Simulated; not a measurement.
System: C3H3, charge 0, doublet. C3H3 (SMILES [C]1=CC1, doublet).
B3LYP-D3(BJ)/def2-TZVP minimum from the program:
```
C
H 1 1.0867
H 1 1.0867 2 115.09
C 1 1.4848 2 120.37 3 157.15
C 4 1.2720 1 70.95 2 102.03
H 5 1.0711 4 160.90 1 -180.00
```
Charge 0, spin multiplicity 2.

Atomisation energy term by term, kcal/mol (programs: the program). Open shells are spin-unrestricted; no spin-orbit coupling. Correlated methods leave the cores frozen. Rows without X2C or -DK are non-relativistic. CBS(X,Y): correlation extrapolated as X^-3, Hartree-Fock from the larger set. A bracket is a step between two methods taken in the basis named. '+ core + X2C': CCSD(T) terms for core correlation (cc-pwCVTZ) and scalar relativity (cc-pVTZ-DK). For partners of very few electrons the exact lower level stands in for a higher one. The UHF reference of C3H3 ([C]1=CC1, doublet) is spin-contaminated (<S^2> up to 0.14 over the pure value in the sets run).

| term | basis | kcal/mol |
|---|---|---|
| Hartree-Fock | aug-cc-pVQZ | 403.63 |
| CCSD correlation | CBS(aug-cc-pVTZ,aug-cc-pVQZ) | 146.77 |
| (T) | CBS(aug-cc-pVTZ,aug-cc-pVQZ) | 12.74 |
| CCSDT(Q) - CCSD(T) | aug-cc-pVDZ | 0.78 |
| core correlation | cc-pwCVTZ | 3.05 |
| scalar relativity | X2C, cc-pVTZ-DK | -0.46 |
| minus zero-point energy | B3LYP-D3(BJ)/def2-TZVP, harmonic | -26.98 |
| sum: D0 |  | 539.5 |
